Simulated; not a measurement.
Diatomic BeH, multiplicity 2 (the spin of the measured ground state).

D_e counts from the fitted minimum to each atom's lowest state at the same level, without counterpoise.

Correlated levels freeze the inner cores; with def2 sets outer-core shells near the valence are correlated too.

Programs: an electronic-structure code (Gaussian basis) for Hartree–Fock, density functionals and correlated methods.

```json
[
 {"level": "SVWN5/def2-TZVPP", "bond energy D_e (kJ/mol)": "248.1"},
 {"level": "B97M-V/def2-TZVPP", "bond energy D_e (kJ/mol)": "219.6"},
 {"level": "B3LYP/def2-TZVPP", "bond energy D_e (kJ/mol)": "237.9"},
 {"level": "wB97M-V/def2-TZVPP", "bond energy D_e (kJ/mol)": "208.4"},
 {"level": "B2PLYP/def2-TZVPP", "bond energy D_e (kJ/mol)": "228.8"},
 {"level": "CCSD/aug-cc-pVTZ", "bond energy D_e (kJ/mol)": "204.0"},
 {"level": "CCSD/aug-cc-pVQZ", "bond energy D_e (kJ/mol)": "207.0"},
 {"level": "CCSD(T)/def2-TZVPP", "bond energy D_e (kJ/mol)": "[?]"},
 {"level": "CCSD(T)/def2-QZVPP", "bond energy D_e (kJ/mol)": "209.7"}
]
```

Some entries are withheld; supply them.


- CCSD(T)/def2-TZVPP, bond energy D_e (kJ/mol): 199.5

The program is a first-principles code.
